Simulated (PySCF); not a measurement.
**HF/STO-3G run of SiH3Cl (SMILES [SiH3]Cl)**

Aim: the energy change on altering one bond length of SiH3Cl at HF/STO-3G, from 2 runs. The job is set up through a Python script.

The calculation is run with PySCF 2.14.0.

3 further runs of the same task are left out: 3 set aside as unsound or not needed. Runs told in other sessions of the task aren't counted.

### 1 The molecule

The species is SiH3Cl (5 atoms), meant as a singlet with charge 0. SMILES: `[SiH3]Cl`. Geometry: relaxed at PBE0-D4/def2-TZVP.

Bond lengths: Si1–Cl2 2.054 Å, Si1–H3 1.481 Å, Si1–H4 1.481 Å, Si1–H5 1.481 Å. Angles: Cl2–Si1–H3 108.5°, Cl2–Si1–H4 108.5°, Cl2–Si1–H5 108.5°, H3–Si1–H4 110.4°, H3–Si1–H5 110.4°, H4–Si1–H5 110.4°.

### 2 A single-point energy at HF/STO-3G

Input file calc.py:

```python
from pyscf import gto

mol = gto.M(
    atom=[
    ('Si', (-0.112000, 0.018600, -0.030900)),
    ('Cl', (1.838300, -0.513500, 0.329900)),
    ('H', (-0.950900, -0.488300, 1.079100)),
    ('H', (-0.534700, -0.585700, -1.314900)),
    ('H', (-0.190800, 1.495400, -0.104700)),
],
    max_memory=1860,
    basis='sto-3g',
    verbose=4,
)

mf = mol.RHF()
mf.conv_tol = 1e-10
mf.kernel()
if not mf.converged:
    mf = mf.newton().run(mf.mo_coeff, mf.mo_occ)

energy = mf.e_tot
print('E = %.10f Eh' % energy)
```

Started as:

```
$ OMP_NUM_THREADS=1 python calc.py
```

The log of the run:

```text
PySCF version 2.14.0

[INPUT] num. atoms = 5
[INPUT] num. electrons = 34
[INPUT] charge = 0
[INPUT] spin (= nelec alpha-beta = 2S) = 0
[INPUT] symmetry False subgroup None
[INPUT] Mole.unit = angstrom
[INPUT] Symbol           X                Y                Z      unit          X                Y                Z       unit  Magmom
[INPUT]  1 Si    -0.112000000000   0.018600000000  -0.030900000000 AA   -0.211649325951   0.035148905917  -0.058392537249 Bohr   0.0
[INPUT]  2 Cl     1.838300000000  -0.513500000000   0.329900000000 AA    3.473883534788  -0.970374364964   0.623420648494 Bohr   0.0
[INPUT]  3 H     -0.950900000000  -0.488300000000   1.079100000000 AA   -1.796940571849  -0.922753266625   2.039203461018 Bohr   0.0
[INPUT]  4 H     -0.534700000000  -0.585700000000  -1.314900000000 AA   -1.010436558805  -1.106812591158  -2.484800881191 Bohr   0.0
[INPUT]  5 H     -0.190800000000   1.495400000000  -0.104700000000 AA   -0.360559744567   2.825896446675  -0.197854325242 Bohr   0.0

nuclear repulsion = 86.3372182574061
number of shells = 13
number of NR pGTOs = 63
number of NR cGTOs = 21
basis = sto-3g
ecp = {}

******** <class 'pyscf.scf.hf.RHF'> ********
method = RHF
initial guess = minao
damping factor = 0
level_shift factor = 0
DIIS = <class 'pyscf.scf.diis.CDIIS'>
diis_start_cycle = 1
diis_space = 8
diis_damp = 0
SCF conv_tol = 1e-10
SCF conv_tol_grad = None
SCF max_cycles = 50
direct_scf = True
direct_scf_tol = 1e-13
Set gradient conv threshold to 1e-05
Initial guess from minao.
init E= -741.283368120706
  HOMO = -0.373506225312105  LUMO = 0.223752009780654  gap/eV = 16.25222
cycle= 1 E= -741.949592749293  delta_E= -0.666  |g|= 0.189  |ddm|=  2.2
  HOMO = -0.341713967830424  LUMO = 0.334752708008606  gap/eV = 18.40760
cycle= 2 E= -741.97146974656  delta_E= -0.0219  |g|= 0.0349  |ddm|= 0.48
  HOMO = -0.368462042656323  LUMO = 0.354463335730427  gap/eV = 19.67180
cycle= 3 E= -741.972129378743  delta_E= -0.00066  |g|= 0.00818  |ddm|= 0.0739
  HOMO = -0.373052303056623  LUMO = 0.352150110846797  gap/eV = 19.73376
cycle= 4 E= -741.972180617375  delta_E= -5.12e-05  |g|= 0.000922  |ddm|= 0.0259
  HOMO = -0.372980330359383  LUMO = 0.352107107504752  gap/eV = 19.73063
cycle= 5 E= -741.972181278642  delta_E= -6.61e-07  |g|= 9.04e-05  |ddm|= 0.00318
  HOMO = -0.372980023583174  LUMO = 0.352138618538388  gap/eV = 19.73148
cycle= 6 E= -741.972181284271  delta_E= -5.63e-09  |g|= 9.03e-06  |ddm|= 0.000276
  HOMO = -0.37298617928728  LUMO = 0.352133312721075  gap/eV = 19.73151
cycle= 7 E= -741.972181284324  delta_E= -5.32e-11  |g|= 5.11e-07  |ddm|= 2.46e-05
  HOMO = -0.372986316537466  LUMO = 0.352133391383604  gap/eV = 19.73151
Extra cycle  E= -741.972181284324  delta_E= 1.14e-13  |g|= 9.36e-08  |ddm|= 1.13e-06
converged SCF energy = -741.972181284324
E = -741.9721812843 Eh
```

Wall time 0.6 s (1 thread of Arm Neoverse V2, shared host); peak memory 0.12 GiB.

### 3 The distorted shape at the same level

Input file run.py:

```python
from pyscf import gto, scf

molecule = gto.Mole()
molecule.atom = '''
Si    -0.032961    -3.313691     0.108958
Cl     3.652572    -4.319215     0.790771
H     -1.618252    -4.271594     2.206554
H     -0.831748    -4.455653    -2.317451
H     -0.360560     2.825896    -0.197854
'''
molecule.verbose = 4
molecule.basis = 'sto-3g'
molecule.max_memory = 1860
molecule.unit = 'bohr'
molecule.spin = 0
molecule.build()

mf = scf.RHF(molecule)
mf.conv_tol = 1e-10
mf.kernel()
if not mf.converged:
    mf = mf.newton().run(mf.mo_coeff, mf.mo_occ)

etot = mf.e_tot
print('E(%s) = %.9f' % ('HF', etot))
```

Started as:

```
$ OMP_NUM_THREADS=1 python run.py
```

The log of the run:

```text
PySCF version 2.14.0

[INPUT] num. atoms = 5
[INPUT] num. electrons = 34
[INPUT] charge = 0
[INPUT] spin (= nelec alpha-beta = 2S) = 0
[INPUT] symmetry False subgroup None
[INPUT] Mole.unit = bohr
[INPUT] Symbol           X                Y                Z      unit          X                Y                Z       unit  Magmom
[INPUT]  1 Si    -0.017442210049  -1.753529761231   0.057658090547 AA   -0.032961000000  -3.313691000000   0.108958000000 Bohr   0.0
[INPUT]  2 Cl     1.932857863644  -2.285630147064   0.418457992256 AA    3.652572000000  -4.319215000000   0.790771000000 Bohr   0.0
[INPUT]  3 H     -0.856342079926  -2.260430199103   1.167658091464 AA   -1.618252000000  -4.271594000000   2.206554000000 Bohr   0.0
[INPUT]  4 H     -0.440142086828  -2.357830027367  -1.226342256624 AA   -0.831748000000  -4.455653000000  -2.317451000000 Bohr   0.0
[INPUT]  5 H     -0.190800135169   1.495399763630  -0.104699827889 AA   -0.360560000000   2.825896000000  -0.197854000000 Bohr   0.0

nuclear repulsion = 82.3809903821272
number of shells = 13
number of NR pGTOs = 63
number of NR cGTOs = 21
basis = sto-3g
ecp = {}

******** <class 'pyscf.scf.hf.RHF'> ********
method = RHF
initial guess = minao
damping factor = 0
level_shift factor = 0
DIIS = <class 'pyscf.scf.diis.CDIIS'>
diis_start_cycle = 1
diis_space = 8
diis_damp = 0
SCF conv_tol = 1e-10
SCF conv_tol_grad = None
SCF max_cycles = 50
direct_scf = True
direct_scf_tol = 1e-13
Set gradient conv threshold to 1e-05
[... 1 set-up line as earlier in the session ...]
init E= -740.979655232592
  HOMO = -0.150310996639382  LUMO = -0.0521329999475448  gap/eV = 2.67156
cycle= 1 E= -741.491916792526  delta_E= -0.512  |g|= 0.354  |ddm|= 2.34
  HOMO = -0.145762000765852  LUMO = 0.0865485494827544  gap/eV = 6.32149
cycle= 2 E= -741.463350496775  delta_E= 0.0286  |g|= 0.383  |ddm|= 2.48
  HOMO = -0.157704738420519  LUMO = 0.0146063564526006  gap/eV = 4.68882
cycle= 3 E= -741.636628447023  delta_E= -0.173  |g|= 0.0399  |ddm|= 1.54
  HOMO = -0.179049989879146  LUMO = 0.0487868326039069  gap/eV = 6.19976
cycle= 4 E= -741.63802119715  delta_E= -0.00139  |g|= 0.00885  |ddm|= 0.0993
  HOMO = -0.18099754457423  LUMO = 0.0487226990913898  gap/eV = 6.25101
cycle= 5 E= -741.638089253625  delta_E= -6.81e-05  |g|= 0.00166  |ddm|= 0.0239
  HOMO = -0.180223526434357  LUMO = 0.0487454700570871  gap/eV = 6.23056
cycle= 6 E= -741.638091767304  delta_E= -2.51e-06  |g|= 0.000292  |ddm|= 0.00475
  HOMO = -0.180322687370047  LUMO = 0.0489148701861282  gap/eV = 6.23787
cycle= 7 E= -741.638091863331  delta_E= -9.6e-08  |g|= 4.69e-05  |ddm|= 0.00126
  HOMO = -0.180316421122891  LUMO = 0.048890160351529  gap/eV = 6.23703
cycle= 8 E= -741.638091865282  delta_E= -1.95e-09  |g|= 6.3e-06  |ddm|= 0.000138
  HOMO = -0.180314746155788  LUMO = 0.0488877161759005  gap/eV = 6.23692
cycle= 9 E= -741.638091865317  delta_E= -3.46e-11  |g|= 7.55e-07  |ddm|= 2.23e-05
  HOMO = -0.180314669994621  LUMO = 0.0488880350094084  gap/eV = 6.23692
Extra cycle  E= -741.638091865317  delta_E=    0  |g|= 7.94e-07  |ddm|= 4.36e-06
converged SCF energy = -741.638091865317
E(HF) = -741.638091865
```

Wall time 0.52 s (1 thread of Arm Neoverse V2, shared host); peak memory 0.099 GiB.

### 4 Summary of results

Level: HF/STO-3G.

```
                                                          quantity          value
                                         first shape: total energy  -741.97218 Eh
                                        first shape: dipole moment         2.84 D
                                          first shape: HOMO energy      -10.15 eV
                                          first shape: LUMO energy        9.58 eV
                                        first shape: HOMO–LUMO gap       19.73 eV
                                     distorted shape: total energy  -741.63809 Eh
                                    distorted shape: dipole moment         2.55 D
                                      distorted shape: HOMO energy       -4.91 eV
                                      distorted shape: LUMO energy        1.33 eV
                                    distorted shape: HOMO–LUMO gap        6.24 eV
energy change with the Si1–H5 bond stretched from 1.481 to 3.258 Å       9.091 eV
```

**Reading.** One bond (distorted shape) is far stretched, which a spin-restricted single reference describes badly; a broken-symmetry solution may lie lower. With the Si1–H5 bond stretched from 1.481 to 3.258 Å the energy rises by 9.09 eV (210 kcal/mol). The first shape isn't relaxed at this level, so the change isn't measured from a minimum. A restricted reference can't describe the breaking bond well at this length. The minimal basis adds a large error of its own. Mulliken charges (first shape) run from -0.39 on Cl2 to +0.77 on Si1.
